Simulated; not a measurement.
Reaction: BPH4 (SMILES BP) → BH2 (SMILES [BH2], doublet) + PH2 (SMILES [PH2], doublet) (the B-P bond breaks)
Each species at its own B3LYP-D3(BJ)/def2-TZVP minimum.

Wanted: bond dissociation energy (enthalpy at 298 K, B3LYP-D3(BJ) rigid-rotor harmonic-oscillator terms), in kcal/mol. UHF or UKS for unpaired electrons; spin-orbit terms are left out. CBS(X,Y): correlation extrapolated as X^-3, Hartree-Fock from the larger set (Q,5: extrapolated as (X+1)exp(-9√X)). A bracket is a step between two methods taken in the basis named. The functionals are non-relativistic, so their misses hold any scalar relativity. 'core' is core correlation in cc-pwCVTZ (1s frozen past Ne), 'X2C' scalar relativity in cc-pVTZ-DK, both at CCSD(T).

CCSD(T)/CBS(cc-pV(Q+d)Z,cc-pV(5+d)Z) + [CCSDT(Q) - CCSD(T)]/cc-pV(T+d)Z + [CCSDTQ - CCSDT(Q)]/cc-pV(D+d)Z + core + X2C gives 89.3 kcal/mol.

**Question.** What does PBE/def2-TZVPD give here, and how do the other levels compare?

**Answer.** PBE gives 89.5 kcal/mol, 0.2 kcal/mol above it. Differences of the others: r2SCAN/def2-TZVPD -3.9; PBE0/def2-TZVPD -1.7; wB97M-V/def2-TZVPD 1.1; CCSD(T)/CBS(cc-pV(Q+d)Z,cc-pV(5+d)Z) + core + X2C -0.2 kcal/mol. Nearer than PBE: none.
